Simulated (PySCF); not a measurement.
Consider propylthio radical, `CCC[S]` (C3H7S•, doublet). Coordinates in Å; atoms count from 1 in this order:
```
C    -1.3435   -0.0371   -0.0545
C     0.0767   -0.5781   -0.1253
C     1.1213    0.4882    0.1670
S     2.8316   -0.0489    0.1120
H    -1.5042    0.7734   -0.7835
H    -1.5720    0.3669    0.9450
H    -2.0808   -0.8254   -0.2687
H     0.2727   -1.0052   -1.1227
H     0.2049   -1.4078    0.5892
H     1.0372    1.3386   -0.5361
H     0.9680    0.9396    1.1656
```

Level of theory: ωB97X-D3(BJ)/ma-def2-TZVP single points in PySCF, grid level 2; every species was optimised with PBE0-D3(BJ)/ma-def2-SVP. The prefix ma- adds one diffuse s and one diffuse p function on all atoms but H. Zero-point and thermal terms (298.15 K, 1 bar) come from unscaled PBE0-D3(BJ)/ma-def2-SVP harmonic frequencies, with soft modes damped to free rotors in the entropy.

(1) What are the vertical and the adiabatic electron affinity for forming the singlet anion?

(2) What reduction potential follows in dichloromethane (IEF-PCM), given that Fc+/Fc comes at 4.70 V absolute with this functional and basis?

## Answers

(1) 1.86 eV vertical and 1.91 eV adiabatic, the latter with zero-point energy.

(2) In the gas phase −ΔG of reduction is 1.887 eV, and solvation is -9.7 kJ/mol for the parent and -242.3 kJ/mol for the product, so the absolute potential is 4.30 V, or -0.40 V against Fc+/Fc. Fc+/Fc in dichloromethane, 4.70 V, is ωB97X-D3(BJ)/ma-def2-TZVP on PBE0-D3(BJ)/def2-SVP structures with GFN2-xTB thermal terms. Benchmark calculations put it near 5.0 V in acetonitrile and DMSO, so it is about 0.3 V low, and the value against it can read up to that much too high. The solvent is electrostatics only, on gas-phase structures; the absolute scale refers to an electron at rest in vacuum.

The PySCF run behind this (11 atoms in its input) took 9.5 min (wall time) on one thread of Arm Neoverse V1, with a peak memory of 0.66 GiB. The host was shared with other jobs, which can slow a run.
